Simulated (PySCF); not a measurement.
# doublet H3NO+: levels of theory compared

Wanted: a comparison of 6 runs (U-r2SCAN/def2-TZVPP, UB3LYP/def2-TZVPP, UBHLYP/def2-TZVPP, UM06-L/def2-TZVPP, UPBE0/def2-TZVPP, USVWN5/def2-TZVPP) of doublet H3NO+. The job is set up through a Python script.

The results are computed with PySCF 2.14.0.

1 further run of the same task is left out (set aside as unsound or not needed).

### Step 1. Starting point

The species is H3NO+ (5 atoms), meant as a doublet with charge +1. SMILES of the parent species: `NO`. The shape is that of a PBE0-D4/def2-TZVP optimisation. This is one conformer, not always the lowest. That shape belongs to the parent species and isn't relaxed for this state.

Bond lengths: N1–O2 1.422 Å, N1–H3 1.016 Å, N1–H4 1.016 Å, O2–H5 0.960 Å. Angles: N1–O2–H5 102.8°, O2–N1–H3 104.5°, O2–N1–H4 104.5°, H3–N1–H4 106.0°.

### Step 2. A single-point energy at U-r2SCAN/def2-TZVPP (run 1)

Input file calc.py:

```python
from pyscf import gto, dft

mol = gto.Mole()
mol.atom = [
    ('N', (-0.165120, -0.361290, -0.321170)),
    ('O', (0.364460, 0.666040, 0.508060)),
    ('H', (-0.162690, -1.190020, 0.266770)),
    ('H', (-1.141650, -0.109840, -0.446210)),
    ('H', (1.105010, 0.995100, -0.007440)),
]
mol.verbose = 3
mol.max_memory = 1860
mol.spin = 1
mol.basis = 'def2-tzvpp'
mol.charge = 1
mol.build()

mf = dft.UKS(mol)
mf.xc = 'r2scan'
mf.conv_tol = 1e-10
mf.grids.level = 5
mf.kernel()
if not mf.converged:
    mf = mf.newton().run(mf.mo_coeff, mf.mo_occ)

etot = mf.e_tot
print(f'total energy: {etot:.8f} hartree')
```

Run with:

```console
$ OMP_NUM_THREADS=1 python calc.py
```

The log of the run:

```text
WARN: HOMO -0.304770812763962 >= LUMO -0.304770812763955

converged SCF energy = -131.326249083389  <S^2> = 0.7551753  2S+1 = 2.0051686
total energy: -131.32624908 hartree
```

Run time: 70 s. Hardware: 1 thread of Arm Neoverse V2, shared host; peak memory 0.58 GiB.

### Step 3. A single-point energy at UB3LYP/def2-TZVPP (run 2)

Input file geometry.xyz:

```xyz
5

N     -0.165120    -0.361290    -0.321170
O      0.364460     0.666040     0.508060
H     -0.162690    -1.190020     0.266770
H     -1.141650    -0.109840    -0.446210
H      1.105010     0.995100    -0.007440
```

Input file run.py:

```python
from pyscf import gto, dft

mol = gto.M(
    atom='geometry.xyz',
    max_memory=1860,
    spin=1,
    verbose=4,
    charge=1,
    basis='def2-tzvpp',
)

calc0 = dft.UKS(mol)
calc0.xc = 'b3lyp'
calc0.conv_tol = 1e-10
calc0.grids.level = 5
calc0.kernel()
if not calc0.converged:
    calc0 = calc0.newton().run(calc0.mo_coeff, calc0.mo_occ)

e_tot = calc0.e_tot
print('E = %.10f Eh' % e_tot)
```

Run with:

```console
$ OMP_NUM_THREADS=1 python run.py
```

The log of the run:

```text
PySCF version 2.14.0

[INPUT] num. atoms = 5
[INPUT] num. electrons = 17
[INPUT] charge = 1
[INPUT] spin (= nelec alpha-beta = 2S) = 1
[INPUT] symmetry False subgroup None
[INPUT] Mole.unit = angstrom
[INPUT] Symbol           X                Y                Z      unit          X                Y                Z       unit  Magmom
[INPUT]  1 N     -0.165120000000  -0.361290000000  -0.321170000000 AA   -0.312031577688  -0.682739151544  -0.606923339427 Bohr   0.0
[INPUT]  2 O      0.364460000000   0.666040000000   0.508060000000 AA    0.688729583359   1.258633188005   0.960094254847 Bohr   0.0
[INPUT]  3 H     -0.162690000000  -1.190020000000   0.266770000000 AA   -0.307439543205  -2.248811882755   0.504122238250 Bohr   0.0
[INPUT]  4 H     -1.141650000000  -0.109840000000  -0.446210000000 AA   -2.157405830110  -0.207567517522  -0.843214694042 Bohr   0.0
[INPUT]  5 H      1.105010000000   0.995100000000  -0.007440000000 AA    2.088166264906   1.880466466555  -0.014059562367 Bohr   0.0

[... 41 lines left out ...]
WARN: HOMO -0.303565019535498 >= LUMO -0.303565019535505
[... 58 lines left out ...]
converged SCF energy = -131.393302284886  <S^2> = 0.75399926  2S+1 = 2.0039953
E = -131.3933022849 Eh
```

Wall time 24 s (1 thread of Arm Neoverse V2, shared host); peak memory 0.52 GiB.

Runs 3 to 5 aren't shown in full; the table further down has their settings and results.

### Step 4. The energy at USVWN5/def2-TZVPP (run 6)

geometry.xyz is that of step 3.

Input file run.py:

```python
from pyscf import gto, dft

system = gto.M(
    atom='geometry.xyz',
    max_memory=1860,
    basis='def2-tzvpp',
    charge=1,
    verbose=3,
    spin=1,
)

mf = dft.UKS(system, xc='svwn')
mf.conv_tol = 1e-10
mf.grids.level = 5
mf.kernel()
if not mf.converged:
    mf = mf.newton().run(mf.mo_coeff, mf.mo_occ)

energy = mf.e_tot
print('Final energy', energy)
```

Run with:

```console
$ OMP_NUM_THREADS=1 python run.py
```

The log of the run:

```text
converged SCF energy = -130.38986383555  <S^2> = 0.75177401  2S+1 = 2.0017732
Final energy -130.38986383555002
```

Wall time 14 s (1 thread of Arm Neoverse V2, shared host); peak memory 0.36 GiB.

### Step 5. The series

```
run                level  energy (Eh)  HOMO energy (eV)  LUMO energy (eV)   ⟨S²⟩  wall time
  1  U-r2SCAN/def2-TZVPP  -131.326249            -15.74            -14.25  0.755       70 s
  2    UB3LYP/def2-TZVPP  -131.393302            -17.05            -13.89  0.754       24 s
  3    UBHLYP/def2-TZVPP  -131.318208            -19.17            -11.91  0.757       22 s
  4    UM06-L/def2-TZVPP  -131.372158            -15.55            -14.35  0.754       54 s
  5     UPBE0/def2-TZVPP  -131.248799            -17.30            -13.38  0.755       24 s
  6    USVWN5/def2-TZVPP  -130.389864            -15.53            -15.28  0.752       14 s
```

### Step 6. Results

```
                                 quantity          value
                      run 6: total energy  -130.38986 Eh
run 6: HOMO energy (highest over α and β)      -15.53 eV
 run 6: LUMO energy (lowest over α and β)      -15.28 eV
                              run 6: ⟨S²⟩          0.752
```

In words: Totals of different functionals can't be ranked against each other. All runs together took 3.5 min, the longest 70 s.
